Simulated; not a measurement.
The C1–S2 bond of CS is stretched (multiplicity 1).


Cores are frozen in the correlated methods.

The values were computed with an electronic-structure code (Gaussian orbitals).

FIC-MRCISD+Q on CASSCF(10,8)/cc-pV(T+d)Z, total energies (hartree):

```csv
R (Å),CASSCF,MRCISD,weight c² of the reference
1.532,-435.459247,-435.676414,0.92103
2.681,-435.245570,-435.458872,0.90983
6.128,-435.209504,-435.415134,0.91226
```

### Question
Add the Davidson correction (E_MRCISD − E_CASSCF)(1 − c²)/c² and give the energies above the first point at the three levels.

### Answer

Corrections (hartree): -0.018619, -0.021139, -0.019777. Above the first point (kcal/mol):
- R = 2.681 Å: CASSCF 134.1, MRCISD 136.5, with the correction 134.9
- R = 6.128 Å: CASSCF 156.7, MRCISD 164.0, with the correction 163.2

The program is a quantum-chemistry and plane-wave code.
